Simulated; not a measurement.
# C3H5O: rigid torsion scan from a Python script

The task is a rigid torsion scan, for C3H5O. SMILES: [CH2]C(C)=O.

All numbers are computed with an electronic-structure code through its Python package. Level of theory: r2SCAN/def2-SVP.

### 1 Starting point

Bond lengths: C1–C2 1.404 Å, C2–C3 1.481 Å, C2–O4 1.248 Å, C1–H5 1.135 Å, C1–H6 1.111 Å, C3–H7 1.078 Å, C3–H8 1.165 Å, C3–H9 1.131 Å. Angles: C1–C2–C3 117.3°, C1–C2–O4 121.1°, C3–C2–O4 121.5°, C2–C1–H5 119.2°, C2–C1–H6 124.9°, H5–C1–H6 115.9°, C2–C3–H7 111.8°, C2–C3–H8 108.2°, C2–C3–H9 114.1°, H7–C3–H8 107.6°, H7–C3–H9 109.5°, H8–C3–H9 105.2°.

No structure file is read: the coordinates are typed or built in the script.

### 2 The code

torsion_c3h5o.py

```python
"""Energy of C3H5O as one group turns about a bond."""

import dft as az
from ase import Atoms

params = {
    "basis_set": "def2-SVP",
    "xc": "r2scan",
    "fmax": 0.02,
}


def main() -> None:
    atoms = Atoms(["C", "C", "C", "O", "H", "H", "H", "H", "H"], positions=[
        [-0.7517, 0.9697, -0.5943],
        [0.0765, -0.1638, -0.5751],
        [0.4983, -0.6752, 0.7496],
        [0.4944, -0.674, -1.6343],
        [-1.1172, 1.3711, -1.5908],
        [-1.1133, 1.5087, 0.3077],
        [0.2148, -1.7054, 0.889],
        [1.6608, -0.6181, 0.8085],
        [0.1258, -0.0592, 1.6225],
    ])

    # relax first, so that the scan starts from a minimum
    first = az.Crystal.molecule_from_ase(atoms).calculation()
    first = first.basis(gaussian=params["basis_set"]).functional(params["xc"])
    first = first.spin("collinear", total=1)
    first = first.scf(lower_state_search="off")
    first = first.relax(force_tolerance=params["fmax"], max_steps=80)
    atoms.positions = first.run(threads=1, pin="off").report["positions_ang"]

    start = atoms.get_dihedral(0, 1, 2, 6)
    energies = {}
    for turn in range(0, 121, 20):
        turned = atoms.copy()
        turned.set_dihedral(0, 1, 2, 6, start + turn, indices=[2, 6, 7, 8])
        base = (
            az.Crystal.molecule_from_ase(turned).calculation()
            .basis(gaussian=params["basis_set"])
            .functional(params["xc"])
            .spin("collinear", total=1)
            .scf(lower_state_search="off")
        )
        energies[round((start + turn) % 360)] = base.run(threads=1, pin="off").report["free_energy_ev"]
    floor = min(energies.values())
    print("dihedral C0-C1-C2-H6 (deg)   E - E(min) (kcal/mol)")
    for angle, e in sorted(energies.items()):
        print(f"{angle:8d} {23.060548 * (e - floor):14.3f}  " + "#" * int(30 * (e - floor) / max(max(energies.values()) - floor, 1e-9)))


if __name__ == "__main__":
    main()
```

### 3 What the engine is handed

The package turns the script's settings into the engine's input (first run):

```yaml
crystal:
  periodic: [false, false, false]
  atoms:
    - { symbol: C, position_ang: [-0.7517, 0.9697, -0.5943] }
    - { symbol: C, position_ang: [0.0765, -0.1638, -0.5751] }
    - { symbol: C, position_ang: [0.4983, -0.6752, 0.7496] }
    - { symbol: O, position_ang: [0.4944, -0.674, -1.6343] }
    - { symbol: H, position_ang: [-1.1172, 1.3711, -1.5908] }
    - { symbol: H, position_ang: [-1.1133, 1.5087, 0.3077] }
    - { symbol: H, position_ang: [0.2148, -1.7054, 0.889] }
    - { symbol: H, position_ang: [1.6608, -0.6181, 0.8085] }
    - { symbol: H, position_ang: [0.1258, -0.0592, 1.6225] }
basis:
  gaussian:
    orbitals: def2-SVP
hamiltonian:
  xc: r2scan
magnetization:
  spin_polarized: true
  initial_magnetization: 1.0
scf:
  lower_state_search: "off"
relax:
  f_tol: 0.02
  max_steps: 80
```

### 4 Running it

The run is started by

```bash
> python torsion_c3h5o.py
```

The program printed:

```text
dihedral C0-C1-C2-H6 (deg)   E - E(min) (kcal/mol)
     123          0.017
     143          0.000
     163          0.011
     183          0.160  ######
     203          0.450  #################
     223          0.706  ###########################
     243          0.761  ##############################
```

It took 60 s on 1 thread of Arm Neoverse V2, shared host; peak memory 0.19 GiB.

### 5 The relaxation of run 0, step by step

Step by step:

```
step  energy from step 1 (eV)  largest force component (eV/Å)
   1                   0.0000                          2.1726
   2                  -0.1600                          0.9050
   3                  -0.1815                          0.5251
   4                  -0.1908                          0.2690
   5                  -0.1950                          0.1004
   6                  -0.1951                          0.0602
   7                  -0.1954                          0.0037
```

Step 1 is the start.

Before: Bond lengths: C1–C2 1.404 Å, C2–C3 1.481 Å, C2–O4 1.248 Å, C1–H5 1.135 Å, C1–H6 1.111 Å, C3–H7 1.078 Å, C3–H8 1.165 Å, C3–H9 1.131 Å. Angles: C1–C2–C3 117.3°, C1–C2–O4 121.1°, C3–C2–O4 121.5°, C2–C1–H5 119.2°, C2–C1–H6 124.9°, H5–C1–H6 115.9°, C2–C3–H7 111.8°, C2–C3–H8 108.2°, C2–C3–H9 114.1°, H7–C3–H8 107.6°, H7–C3–H9 109.5°, H8–C3–H9 105.2°.

After: Bond lengths: C1–C2 1.444 Å, C2–C3 1.518 Å, C2–O4 1.235 Å, C1–H5 1.093 Å, C1–H6 1.094 Å, C3–H7 1.101 Å, C3–H8 1.101 Å, C3–H9 1.099 Å. Angles: C1–C2–C3 119.3°, C1–C2–O4 120.4°, C3–C2–O4 120.4°, C2–C1–H5 118.0°, C2–C1–H6 122.6°, H5–C1–H6 119.5°, C2–C3–H7 108.9°, C2–C3–H8 108.9°, C2–C3–H9 113.7°, H7–C3–H8 106.6°, H7–C3–H9 109.3°, H8–C3–H9 109.2°.

Run 0 is this relaxation; the runs after it count from 1.

### 6 Run by run

The 7 runs, in the order started:

| run | turn (°) | energy from run 2 (eV) | <S²> | SCF cycles | CPU time (s) |
| --- | --- | --- | --- | --- | --- |
| 1 | 0 | 0.0007 | 0.77 | 24 | 4.4 |
| 2 | 20 | 0.0000 | 0.77 | 24 | 4.4 |
| 3 | 40 | 0.0005 | 0.77 | 24 | 4.4 |
| 4 | 60 | 0.0069 | 0.77 | 24 | 4.4 |
| 5 | 80 | 0.0195 | 0.77 | 24 | 4.4 |
| 6 | 100 | 0.0306 | 0.77 | 24 | 4.4 |
| 7 | 120 | 0.0330 | 0.77 | 24 | 4.4 |

### 7 Outcome

| quantity | value |
| --- | --- |
| runs compared | 7 |
| range of energy | 0.033 eV |
| lowest point, turn (°) | 20 |

The lowest point lies at a turn of 20°, the highest 0.033 eV (3.2 kJ/mol) above it at 120°. The grid can miss the true lowest and highest points, and the rest of the molecule is held rigid. Run 0: After 6 moves the largest shift is 0.059 Å, of atom 1 (C). Reading the output:
- The scan is rigid and the energies are electronic, in a modest basis. With rigid groups the curve can differ much from the relaxed path, the start wasn't checked as a minimum of this torsion, and equivalent turns needn't return to the same energy.
- The species is open-shell (spin multiplicity 2).
